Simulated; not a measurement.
Input (PBE-QIDH/def2-TZVPD):

Input:
```yaml
crystal:
  periodic: [false, false, false]
  atoms:
    - {symbol: C, position_ang: [1.54226198, 0.72996162, 0.05913173]}
    - {symbol: C, position_ang: [0.03147153, 0.87647747, 0.07696837]}
    - {symbol: S, position_ang: [-0.75215962, -0.79176236, -0.15332890]}
    - {symbol: H, position_ang: [-2.03095721, -0.51767938, 0.19283843]}
    - {symbol: H, position_ang: [-0.35906008, 1.29008580, 1.00363141]}
    - {symbol: H, position_ang: [-0.34842124, 1.44480575, -0.77233556]}
    - {symbol: H, position_ang: [1.97076533, 1.73043328, 0.13310748]}
    - {symbol: H, position_ang: [1.90704565, 0.14971257, 0.90670344]}
    - {symbol: H, position_ang: [1.90018607, 0.28177778, -0.86753168]}
    - {symbol: H, position_ang: [-0.44740576, -1.34957244, 1.04024839]}
basis:
  gaussian:
    orbitals: def2-TZVPD
hamiltonian:
  xc: {name: PBE-QIDH}
total_charge: 1
magnetization: {spin_polarized: false}
correlation: {electrons: outside_noble_gas}
```

Output:

```
Functional definition: PBE-QIDH
integrals: 0.26 GiB planned
1285 factors; integrals over basis functions are off by at most 7.7e-4 eV
mean field: 0.95 GiB planned
mean field evaluation 1: about -12996.0641 eV, gradient 5.1e1 eV
mean field evaluation 2: about -12996.0926 eV, gradient 5.1e1 eV
mean field evaluation 4: about -13002.4536 eV, gradient 3.1e0 eV
mean field evaluation 8: about -13002.4869 eV, gradient 2.4e-1 eV
mean field evaluation 16: about -13002.4871 eV, gradient 5.5e-5 eV
mean field -13002.48711669 eV, -477.8325881362 hartree, gradient 2.9e-6 eV, S^2 0.000000; 0 other end points of the search recorded, 0 dependent functions left out
7 core orbitals not correlated
reference -13002.48712898 eV, -477.8325885878 hartree; 10, 10 occupied and 166, 166 virtual orbitals, 1285 factors
second order -15.79485768 eV of doubles, -0.00000000 eV of singles
Total energy: -13007.75208154 eV, -478.0260720257 hartree
```

It need not be the lowest isomer of its formula.
